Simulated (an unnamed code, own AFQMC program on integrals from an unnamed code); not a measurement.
**Breaking Al4–O6 in C₃H₁₀AlNO, singlet**

| atom | x (Å) | y (Å) | z (Å) |
| --- | --- | --- | --- |
| C | 0.3236 | -1.4701 | -0.8952 |
| N | 0.0876 | -0.6659 | 0.2762 |
| C | 0.1178 | -1.4320 | 1.4941 |
| Al | -0.2071 | 1.0988 | 0.1950 |
| C | -0.2411 | 2.0595 | -1.4970 |
| O | -0.4624 | 1.9834 | 1.6333 |
| H | -0.4342 | -2.2718 | -1.0137 |
| H | 1.3133 | -1.9709 | -0.8678 |
| H | 0.2949 | -0.8566 | -1.8099 |
| H | 1.0962 | -1.9299 | 1.6542 |
| H | -0.6515 | -2.2312 | 1.5074 |
| H | -0.0667 | -0.7892 | 2.3696 |
| H | -0.5710 | 3.0989 | -1.3445 |
| H | -0.9214 | 1.5944 | -2.2289 |
| H | 0.7573 | 2.0944 | -1.9639 |
| H | -0.4582 | 1.6654 | 2.5357 |

Products: C3H9AlN (doublet; CH3–N(–CH3)–Al–CH3) and HO (doublet), each relaxed with PBE0/def2-SVP like the molecule; electronic energies without zero-point terms. Determinants: RHF, UHF and UHF in that order.

Basis def2-SVP. Only valence electrons are correlated. The unnamed code and our own AFQMC program on the same integrals; the CISD trial comes from CCSD amplitudes, and released means the phaseless constraint is let go. Uncertainties: one standard error, sampling alone. The errors of all members are added in quadrature.

No full CI on the walks' own integrals is used here. The released AFQMC energy serves as the reference, which it does only where one determinant dominates, the energy is flat over the last release times and near the phaseless one (40 meV or 2 meV an electron, half that with transition metals). On small molecules, where full CI could be run and the noise was under 10 meV, such values lay within 10 meV of it in 19 cases of 20, a flattering rate, since the rule was set on those same cases; what remains of the bias isn't in the error bar. Each member takes its own surest rung, up to full CI.

The best estimate is CCSD(T) at the basis-set limit (CBS: def2-TZVPP and def2-QZVPP, with their diffuse functions for anions and beside diffuse sets, MP2 extrapolated, CCSD(T) minus MP2 from TZVPP) plus the step from CCSD(T) to AFQMC with the constraint released in def2-SVP. Rows without CBS are in def2-SVP, the functionals in def2-TZVP; B2PLYP and the wave-function rows carry a basis error of their own. Core correlation and relativity beyond core potentials are missing, and ± holds the sampling alone.

Cautions: C₃H₁₀AlNO (singlet): the released value is read at 0.63 1/Eh with a noise of 18 meV, more than in the cases checked, later times being too noisy (meV from the phaseless value at times in 1/Eh: -20 ± 19 at 0.21, -26 ± 16 at 0.42, -5 ± 18 at 0.63, 19 ± 23 at 0.90); C₃H₉AlN (doublet): the released value is read at 0.90 1/Eh with a noise of 24 meV, more than in the cases checked (meV from the phaseless value at times in 1/Eh: -4 ± 32 at 0.21, 4 ± 25 at 0.42, 7 ± 25 at 0.63, 0 ± 24 at 0.90); HO (doublet): full CI with its own frozen core.

```tsv
level	bond energy (eV)
PBE0	5.468
B2PLYP	5.660
B3LYP	5.515
```

From these cheaper values, estimate the bond energy at the level of the best estimate.

5.830 ± 0.030 eV (best estimate, highest rung released AFQMC).

| level | bond energy (eV) | error against the best estimate (eV) |
| --- | --- | --- |
| HF | 4.262 | -1.569 ± 0.030 |
| MP2 | 5.701 | -0.129 ± 0.030 |
| CCSD | 5.383 | -0.447 ± 0.030 |
| CCSD(T) | 5.420 | -0.410 ± 0.030 |
| ph-AFQMC/CISD | 5.421 ± 0.024 | -0.410 ± 0.039 |
| released AFQMC | 5.423 ± 0.030 | -0.407 |
| HF/CBS | 4.284 | -1.546 ± 0.030 |
| MP2/CBS | 6.127 | 0.296 ± 0.030 |
| CCSD(T)/CBS | 5.827 | -0.003 ± 0.030 |
| PBE | 5.543 | -0.287 ± 0.030 |
| r2SCAN | 5.519 | -0.311 ± 0.030 |
| wB97M-V | 5.837 | 0.006 ± 0.030 |

Correlation beyond CCSD(T) changes it by less than twice the noise. Going to the basis-set limit adds 0.407 eV at CCSD(T). The perturbative (T) step is worth +0.037 eV. The functionals spread over 0.369 eV; wB97M-V comes nearest and PBE0 is 0.362 eV too low.

Best estimates are given only where the step beyond CCSD(T) is under 0.3 eV and no member's determinant is very poor (T1 over 0.05, or 0.07 for open shells, ⟨S²⟩ too high by 0.3, two states mixed), so the hardest cases are missing from such tables.

The functionals ran in a triple-zeta set and keep a basis error of their own, a few kJ/mol for each bond in atomization energies and more for double hybrids, so close places among them and the extrapolated levels can swap.

Each member of a difference takes its own highest rung, so a best estimate needn't equal the limit plus the step of one row. Released energies are given only where the last usable release times agree within the noise; a slower fall can still hide under it.

Timing: runs behind this (inputs of 14 to 16 atoms), on AMD EPYC 7R13 (Zen 3). Of these: PBE/def2-SVP in the unnamed code (2 runs), 4.9 to 7 s each on one thread; PBE0/def2-SVP in the unnamed code (2 runs), 6 to 8.5 s each on one thread; CCSD(T)/def2-SVP in the unnamed code (2 runs), 5.5 to 13 s each on one NVIDIA H100 GPU, with one thread; B2PLYP/def2-SVP in the unnamed code (2 runs), 7.5 to 12 s each on one thread; wB97M-V/def2-SVP in the unnamed code (2 runs), 23 to 31 s each on one thread. The times give a sense of scale, and aren't a controlled comparison. The hosts and some GPUs were shared, and the unnamed code was a development build.
